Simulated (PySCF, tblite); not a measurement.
# CH₅N: bond homolysis, part 3 of 3

tblite 0.8.0 and PySCF 2.14.0. Atoms count from 0. Earlier steps stand in the parts before.

## Step 25: Bond homolysis: MP2/ma-def2-TZVP

This step combines the energies above: geometries from PBE0-D3(BJ)/def2-SVP, zero-point and thermal terms from PBE0-D3(BJ)/def2-SVP.

The job: settings as JSON, then the geometry in Å.

```
{"job": {"kind": "bd", "cap": 8, "geom": {"xc": "PBE0", "basis": "def2-SVP", "d3": "d3bj", "grid": 1}, "hess": 1, "level": {"xc": "MP2", "basis": "ma-def2-TZVP"}}, "charge": 0, "multiplicity": 1}
C     -0.551264     0.092027    -0.038787
N      0.865088    -0.068764    -0.286190
H     -1.123929    -0.589768    -0.687920
H     -0.863863     1.113536    -0.308995
H     -0.891357    -0.087770     1.003381
H      1.164729    -1.010593    -0.043493
H      1.403996     0.558845     0.306577
```

Output (the driver's rows laid out field by field):

```text
homolysis bond by bond, MP2/ma-def2-TZVP // PBE0-D3(BJ)/def2-SVP

row 1
  atoms                   0 1
  elements                C N
  length                  1.4468
  fragments               formula CH3, charge 0, multiplicity 2, smiles [CH3], kept yes, pieces 1, point_group D3h, largest_spin C 1.16; formula H2N, charge 0, multiplicity 2, smiles [NH2], kept yes, pieces 1, point_group C2v, largest_spin N 1.095
  electronic              398.44
  zero_kelvin             357.76
  enthalpy                366.9
  free_energy             322.03

row 2
  atoms                   0 2
  elements                C H
  length                  1.1019
  fragments               formula CH4N, charge 0, multiplicity 2, smiles [CH2]N, kept yes, pieces 1, point_group Cs, largest_spin C 0.957; formula H, charge 0, multiplicity 2, smiles [H], kept yes, pieces 1
  electronic              403.35
  zero_kelvin             366.8
  enthalpy                373.1
  free_energy             338.05

row 3
  atoms                   1 5
  elements                N H
  length                  1.0177
  fragments               formula CH4N, charge 0, multiplicity 2, smiles C[NH], kept yes, pieces 1, point_group Cs, largest_spin N 1.05; formula H, charge 0, multiplicity 2, smiles [H], kept yes, pieces 1
  electronic              442.98
  zero_kelvin             402.92
  enthalpy                409.24
  free_energy             373.54
```

Run time: 5.2 s. Hardware: 1 thread of Arm Neoverse V2, shared host.

Some single points behind these values are not shown above.

Dissociation energies (kJ/mol, gas phase, 298 K for the thermal columns):

| bond | fragments | electronic | enthalpy | free energy |
| --- | --- | --- | --- | --- |
| C0–N1 | [CH3] + [NH2] | 398.4 | 366.9 | 322.0 |
| C0–H2 | [CH2]N + [H] | 403.4 | 373.1 | 338.1 |
| N1–H5 | C[NH] + [H] | 443.0 | 409.2 | 373.5 |

## Step 26: Single point (CH₅N): HF/ma-def2-TZVP

Geometry: PBE0-D3(BJ)/def2-SVP.

The job: settings as JSON, then the geometry in Å.

```
{"job": {"kind": "sp", "xc": "HF", "basis": "ma-def2-TZVP", "grid": 2}, "charge": 0, "multiplicity": 1}
C     -0.551264     0.092027    -0.038787
N      0.865088    -0.068764    -0.286190
H     -1.123929    -0.589768    -0.687920
H     -0.863863     1.113536    -0.308995
H     -0.891357    -0.087770     1.003381
H      1.164729    -1.010593    -0.043493
H      1.403996     0.558845     0.306577
```

Log:

```text
final grid: 49064 points
cycle   1  E = -95.2313642716  dE =  3.828e-02  |g| = 2.783e-01  |ddm| = 1.548e+00
cycle   2  E = -95.2519704247  dE = -2.061e-02  |g| = 8.395e-02  |ddm| = 2.936e-01
cycle   3  E = -95.2536658343  dE = -1.695e-03  |g| = 3.026e-02  |ddm| = 7.430e-02
cycle   4  E = -95.2539237144  dE = -2.579e-04  |g| = 6.426e-03  |ddm| = 2.231e-02
cycle   5  E = -95.2539391264  dE = -1.541e-05  |g| = 1.788e-03  |ddm| = 8.059e-03
cycle   6  E = -95.2539410105  dE = -1.884e-06  |g| = 6.407e-04  |ddm| = 3.226e-03
cycle   7  E = -95.2539413000  dE = -2.895e-07  |g| = 2.010e-04  |ddm| = 1.353e-03
cycle   8  E = -95.2539413406  dE = -4.067e-08  |g| = 3.838e-05  |ddm| = 5.333e-04
cycle   9  E = -95.2539413420  dE = -1.384e-09  |g| = 8.225e-06  |ddm| = 1.470e-04
converged SCF energy = -95.2539413420
```

It took 0.24 s on 1 thread of Arm Neoverse V2, shared host.

## Step 27: Single point (CH₄N radical, [CH2]N): HF/ma-def2-TZVP

Geometry: PBE0-D3(BJ)/def2-SVP.

The job: settings as JSON, then the geometry in Å.

```
{"job": {"kind": "sp", "xc": "HF", "basis": "ma-def2-TZVP", "grid": 2}, "charge": 0, "multiplicity": 2}
C     -0.436101     0.297888     0.262183
N      0.823485    -0.127277    -0.134637
H     -0.802952     1.226318    -0.182562
H     -1.166656    -0.481325     0.493385
H      1.196299    -0.918955     0.378317
H      1.520539     0.604111    -0.224420
```

Log:

```text
final grid: 43688 points
cycle   1  E = -94.5978156380  dE =  7.492e-02  |g| = 1.947e-01  |ddm| = 1.188e+00
cycle   2  E = -94.6262396030  dE = -2.842e-02  |g| = 6.550e-02  |ddm| = 2.788e-01
cycle   3  E = -94.6303988542  dE = -4.159e-03  |g| = 2.932e-02  |ddm| = 8.931e-02
cycle   4  E = -94.6315405512  dE = -1.142e-03  |g| = 1.491e-02  |ddm| = 4.828e-02
cycle   5  E = -94.6319917173  dE = -4.512e-04  |g| = 7.584e-03  |ddm| = 3.106e-02
cycle   6  E = -94.6321521075  dE = -1.604e-04  |g| = 3.574e-03  |ddm| = 2.105e-02
cycle   7  E = -94.6321786748  dE = -2.657e-05  |g| = 1.450e-03  |ddm| = 8.757e-03
cycle   8  E = -94.6321832463  dE = -4.572e-06  |g| = 6.047e-04  |ddm| = 3.763e-03
cycle   9  E = -94.6321840511  dE = -8.047e-07  |g| = 2.091e-04  |ddm| = 1.832e-03
cycle  10  E = -94.6321841376  dE = -8.651e-08  |g| = 8.883e-05  |ddm| = 5.341e-04
cycle  11  E = -94.6321841542  dE = -1.667e-08  |g| = 3.086e-05  |ddm| = 2.630e-04
cycle  12  E = -94.6321841562  dE = -1.935e-09  |g| = 8.208e-06  |ddm| = 8.850e-05
converged SCF energy = -94.6321841562
```

It took 0.42 s on 1 thread of Arm Neoverse V2, shared host.

## Step 28: Single point (CH4N radical, C[NH]): HF/ma-def2-TZVP

Geometry: PBE0-D3(BJ)/def2-SVP.

The job: settings as JSON, then the geometry in Å.

```
{"job": {"kind": "sp", "xc": "HF", "basis": "ma-def2-TZVP", "grid": 2}, "charge": 0, "multiplicity": 2}
C     -0.538482     0.087946    -0.073894
N      0.859472    -0.090014    -0.294789
H     -1.133453    -0.600400    -0.694285
H     -0.866410     1.124157    -0.301103
H     -0.818329    -0.077864     0.987627
H      1.338379     0.581327     0.323039
```

Log:

```text
final grid: 43688 points
cycle   1  E = -94.5800217490  dE = -7.061e-02  |g| = 2.355e-01  |ddm| = 1.077e+00
cycle   2  E = -94.6224728217  dE = -4.245e-02  |g| = 9.180e-02  |ddm| = 1.926e-01
cycle   3  E = -94.6295377278  dE = -7.065e-03  |g| = 3.929e-02  |ddm| = 7.638e-02
cycle   4  E = -94.6314903304  dE = -1.953e-03  |g| = 1.359e-02  |ddm| = 4.041e-02
cycle   5  E = -94.6318011422  dE = -3.108e-04  |g| = 5.459e-03  |ddm| = 1.905e-02
cycle   6  E = -94.6318495117  dE = -4.837e-05  |g| = 2.318e-03  |ddm| = 8.765e-03
cycle   7  E = -94.6318579443  dE = -8.433e-06  |g| = 1.124e-03  |ddm| = 4.544e-03
cycle   8  E = -94.6318601558  dE = -2.212e-06  |g| = 4.744e-04  |ddm| = 2.694e-03
cycle   9  E = -94.6318606573  dE = -5.015e-07  |g| = 1.481e-04  |ddm| = 1.563e-03
cycle  10  E = -94.6318606997  dE = -4.243e-08  |g| = 4.751e-05  |ddm| = 3.867e-04
cycle  11  E = -94.6318607042  dE = -4.452e-09  |g| = 1.742e-05  |ddm| = 1.149e-04
converged SCF energy = -94.6318607042
```

Run time: 0.4 s. Hardware: 1 thread of Arm Neoverse V2, shared host.

## Step 29: Bond homolysis: HF/ma-def2-TZVP

This step combines the energies above: geometries from PBE0-D3(BJ)/def2-SVP, zero-point and thermal terms from PBE0-D3(BJ)/def2-SVP.

The job: settings as JSON, then the geometry in Å.

```
{"job": {"kind": "bd", "cap": 8, "geom": {"xc": "PBE0", "basis": "def2-SVP", "d3": "d3bj", "grid": 1}, "hess": 1, "level": {"xc": "HF", "basis": "ma-def2-TZVP"}}, "charge": 0, "multiplicity": 1}
C     -0.551264     0.092027    -0.038787
N      0.865088    -0.068764    -0.286190
H     -1.123929    -0.589768    -0.687920
H     -0.863863     1.113536    -0.308995
H     -0.891357    -0.087770     1.003381
H      1.164729    -1.010593    -0.043493
H      1.403996     0.558845     0.306577
```

Output (the driver's rows laid out field by field):

```text
homolysis bond by bond, HF/ma-def2-TZVP // PBE0-D3(BJ)/def2-SVP

row 1
  atoms                   0 1
  elements                C N
  length                  1.4468
  fragments               formula CH3, charge 0, multiplicity 2, smiles [CH3], kept yes, pieces 1, point_group D3h, largest_spin C 1.16; formula H2N, charge 0, multiplicity 2, smiles [NH2], kept yes, pieces 1, point_group C2v, largest_spin N 1.095
  electronic              237.11
  zero_kelvin             196.44
  enthalpy                205.57
  free_energy             160.71

row 2
  atoms                   0 2
  elements                C H
  length                  1.1019
  fragments               formula CH4N, charge 0, multiplicity 2, smiles [CH2]N, kept yes, pieces 1, point_group Cs, largest_spin C 0.957; formula H, charge 0, multiplicity 2, smiles [H], kept yes, pieces 1
  electronic              320.17
  zero_kelvin             283.62
  enthalpy                289.92
  free_energy             254.88

row 3
  atoms                   1 5
  elements                N H
  length                  1.0177
  fragments               formula CH4N, charge 0, multiplicity 2, smiles C[NH], kept yes, pieces 1, point_group Cs, largest_spin N 1.05; formula H, charge 0, multiplicity 2, smiles [H], kept yes, pieces 1
  electronic              321.02
  zero_kelvin             280.96
  enthalpy                287.29
  free_energy             251.59
```

Run time: 1.4 s. Hardware: 1 thread of Arm Neoverse V2, shared host.

Some single points behind these values are not shown above.

Dissociation energies (kJ/mol, gas phase, 298 K for the thermal columns):

| bond | fragments | electronic | enthalpy | free energy |
| --- | --- | --- | --- | --- |
| C0–N1 | [CH3] + [NH2] | 237.1 | 205.6 | 160.7 |
| C0–H2 | [CH2]N + [H] | 320.2 | 289.9 | 254.9 |
| N1–H5 | C[NH] + [H] | 321.0 | 287.3 | 251.6 |

## Step 30: Outcome

What follows sums up all 3 parts.

| quantity | value |
| --- | --- |
| strongest single infrared mode (GFN2-xTB) | 916 cm⁻¹, 149 km/mol |
| zero-point energy (GFN2-xTB) | 39.2 kcal/mol |
| point group | Cs |
| rotational constants (main isotopes) | 102.97, 23.03, 22.13 GHz |
| bond enthalpy (ΔH), C0–N1 (wB97X-D3(BJ)/def2-TZVP) | 354.4 kJ/mol |
| bond enthalpy (ΔH), C0–H2 (wB97X-D3(BJ)/def2-TZVP) | 379.8 kJ/mol |
| bond enthalpy (ΔH), N1–H5 (wB97X-D3(BJ)/def2-TZVP) | 404.3 kJ/mol |
| bond enthalpy (ΔH), C0–N1 (CCSD(T)/ma-def2-TZVP) | 341.6 kJ/mol |
| bond enthalpy (ΔH), C0–H2 (CCSD(T)/ma-def2-TZVP) | 376.7 kJ/mol |
| bond enthalpy (ΔH), C0–N1 (MP2/ma-def2-TZVP) | 366.9 kJ/mol |
| bond enthalpy (ΔH), C0–H2 (MP2/ma-def2-TZVP) | 373.1 kJ/mol |
| bond enthalpy (ΔH), C0–N1 (HF/ma-def2-TZVP) | 205.6 kJ/mol |
| bond enthalpy (ΔH), C0–H2 (HF/ma-def2-TZVP) | 289.9 kJ/mol |

In words: All 15 modes are real, so the xTB geometry is a minimum. The strongest single mode, at 916 cm⁻¹, is carried by H6, H5, N1, H4. Unscaled tight-binding wavenumbers are off by several per cent, some by more. Its intensities can rank the bands wrongly. Over 2 steps the energy fell by 0.016 eV; of the close pairs, C0–H2 changed most, 1.089 to 1.102 Å (PBE0/def2-SVP). At wB97X-D3(BJ)/def2-TZVP the bond enthalpy (ΔH) runs from 354.4 kJ/mol (C0–N1) to 404.3 kJ/mol (N1–H5). At CCSD(T)/ma-def2-TZVP the bond enthalpy (ΔH) runs from 341.6 kJ/mol (C0–N1) to 399.2 kJ/mol (N1–H5). At MP2/ma-def2-TZVP the bond enthalpy (ΔH) runs from 366.9 kJ/mol (C0–N1) to 409.2 kJ/mol (N1–H5). At HF/ma-def2-TZVP the bond enthalpy (ΔH) runs from 205.6 kJ/mol (C0–N1) to 289.9 kJ/mol (C0–H2). Hartree-Fock lacks correlation, so its bond and fragment energies are far off.
